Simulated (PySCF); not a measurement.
# Atomic charges against the basis set

Species: 2-methoxyethanol, C₃H₈O₂.
Structure used (PBE0-D3(BJ)/def2-SVP), in Å, numbered top down from 1:
```
atom  x, y, z in Å
C1     1.9367   -0.0690    0.1795
O2     0.5981    0.0594    0.5452
C3    -0.3074   -0.3753   -0.4324
C4    -1.6896   -0.0183    0.0631
O5    -1.7984    1.3545    0.2956
H6     2.2136   -1.1247   -0.0101
H7     2.5526    0.3085    1.0076
H8     2.1742    0.5135   -0.7327
H9    -0.1099    0.1411   -1.3942
H10   -0.2176   -1.4671   -0.6079
H11   -2.4385   -0.3010   -0.6938
H12   -1.9027   -0.6116    0.9763
H13   -1.0112    1.5900    0.8037
```

PBE0 throughout (PySCF), one geometry, spherical d and f functions. Geometry: PBE0-D3(BJ)/def2-SVP, one conformer, isolated molecule. Atoms taken as equivalent share a column and are averaged. The first 7 of 9 kinds of atom are listed.

Mulliken charges (e):

```
      basis  functions      C1      O2      C3      C4      O5  H6/H7/H8  H9/H10
   pcSseg-0         61  -0.296  -0.699  -0.150  -0.100  -0.685    +0.220  +0.219
    cc-pVDZ        110  +0.072  -0.342  +0.064  +0.109  -0.280    +0.037  +0.026
aug-cc-pVDZ        187  +0.744  -0.630  +0.778  +0.924  -0.530    -0.173  -0.243
   IGLO-III        255  -0.242  -0.280  -0.070  -0.058  -0.449    +0.122  +0.103
    cc-pVTZ        262  -0.102  -0.280  +0.009  +0.036  -0.346    +0.077  +0.055
```

IAO charges (e):

| basis | functions | C1 | O2 | C3 | C4 | O5 | H6/H7/H8 | H9/H10 |
| --- | --- | --- | --- | --- | --- | --- | --- | --- |
| pcSseg-0 | 61 | -0.216 | -0.373 | -0.093 | -0.073 | -0.513 | +0.137 | +0.123 |
| cc-pVDZ | 110 | -0.194 | -0.382 | -0.062 | -0.041 | -0.540 | +0.129 | +0.113 |
| aug-cc-pVDZ | 187 | -0.202 | -0.395 | -0.066 | -0.044 | -0.568 | +0.135 | +0.119 |
| IGLO-III | 255 | -0.204 | -0.397 | -0.067 | -0.045 | -0.569 | +0.136 | +0.120 |
| cc-pVTZ | 262 | -0.203 | -0.394 | -0.066 | -0.044 | -0.561 | +0.134 | +0.118 |

Hirshfeld charges (e):

```tsv
basis	functions	C1	O2	C3	C4	O5	H6/H7/H8	H9/H10
pcSseg-0	61	-0.027	-0.136	+0.004	+0.011	-0.246	+0.039	+0.028
cc-pVDZ	110	-0.036	-0.118	-0.005	-0.004	-0.225	+0.037	+0.029
aug-cc-pVDZ	187	-0.044	-0.136	-0.013	-0.014	-0.233	+0.043	+0.039
IGLO-III	255	-0.045	-0.135	-0.013	-0.014	-0.234	+0.043	+0.039
cc-pVTZ	262	-0.043	-0.128	-0.011	-0.011	-0.232	+0.041	+0.036
```

Some averages cover members that differ in this geometry, most widely: H6/H7/H8, Mulliken in aug-cc-pVDZ -0.308 to -0.098; H6/H7/H8, Mulliken in cc-pVTZ +0.063 to +0.106; H6/H7/H8, IAO in pcSseg-0 +0.124 to +0.161; H6/H7/H8, IAO in aug-cc-pVDZ +0.123 to +0.159 e.

**Question.** Which scheme is steadiest as the basis changes?

**Answer.** Largest range over the bases for any column: Hirshfeld 0.02 e, IAO 0.06 e, Mulliken 1.04 e. Hirshfeld charges move least and Mulliken charges most, counted in e.

**Question.** How much do the charges still move between the two largest bases, IGLO-III and cc-pVTZ?

**Answer.** At most, over all atoms: Mulliken 0.140 e, IAO 0.007 e, Hirshfeld 0.007 e.

**Question.** What do the same runs give for the total energy, the frontier levels and the dipole moment?

**Answer.** 
```json
{"basis": "pcSseg-0", "energy (Eh)": "-268.5983", "HOMO (eV)": "-7.30", "LUMO (eV)": "2.07", "μ (D)": "3.11"}
{"basis": "cc-pVDZ", "energy (Eh)": "-269.2626", "HOMO (eV)": "-7.41", "LUMO (eV)": "1.92", "μ (D)": "2.20"}
{"basis": "aug-cc-pVDZ", "energy (Eh)": "-269.2895", "HOMO (eV)": "-7.77", "LUMO (eV)": "-0.07", "μ (D)": "2.35"}
{"basis": "IGLO-III", "energy (Eh)": "-269.3664", "HOMO (eV)": "-7.77", "LUMO (eV)": "0.75", "μ (D)": "2.36"}
{"basis": "cc-pVTZ", "energy (Eh)": "-269.3501", "HOMO (eV)": "-7.68", "LUMO (eV)": "1.24", "μ (D)": "2.26"}
```

The dipole is fixed by the density alone, so its range of 0.91 D shows that the density itself changes with the basis, not only its division among atoms.

Wall time of the runs with 13 atoms in the input: PBE0/pcSseg-0 NMR shielding, 5.8 s; PBE0/cc-pVDZ NMR shielding, 12 s; PBE0/aug-cc-pVDZ NMR shielding, 25 s; PBE0/IGLO-III NMR shielding, 37 s; PBE0/cc-pVTZ NMR shielding, 38 s. They ran on one thread of Intel Xeon Platinum 8259CL. The times give a sense of scale, and aren't a controlled comparison. The hosts were shared with other jobs.
